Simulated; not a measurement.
Program: an electronic-structure code.

The input (input.yaml):

```yaml
crystal:
  periodic: [false, false, false]
  atoms:
    - { symbol: Al, position_ang: [-0.007054, -0.007261, -0.003977] }
    - { symbol: C, position_ang: [-0.009844, -0.016723, 1.962533] }
    - { symbol: H, position_ang: [-0.989073, -0.300943, 2.399043] }
    - { symbol: H, position_ang: [0.767566, -0.693962, 2.375733] }
    - { symbol: H, position_ang: [0.235069, 0.999597, 2.345396] }
    - { symbol: H, position_ang: [1.382563, 0.009577, -0.809144] }
    - { symbol: H, position_ang: [-1.379226, 0.009715, -0.838083] }
basis:
  gaussian: { orbitals: def2-SVP }
hamiltonian:
  xc: pbe
md:
  timestep: 0.5
  n_steps: 25
  ensemble: nvt_langevin
  temperature: 1000.0
  initial_velocities: maxwell_boltzmann
  seed: 587556
  friction: 0.001
  masses: [{ species: Al, mass: 0.0 }]
```

Launched with:

```bash
$ dft run input.yaml --threads 1 --pin off --max-ram 2048MiB --backend cpu --events-out ev --progress --plain --runs-dir out
```

Question: What happens when this is run?

Answer: The input was rejected before any iteration.

```
Error: invalid value for `md.masses[].mass`: must be finite and > 0; got 0 u
```

The PBE/def2-SVP dynamics run behind this (7 atoms in its input) lasted 0.03 s of wall time on one thread of Arm Neoverse V1. The host was shared, so the time is rough. The program was a development build.
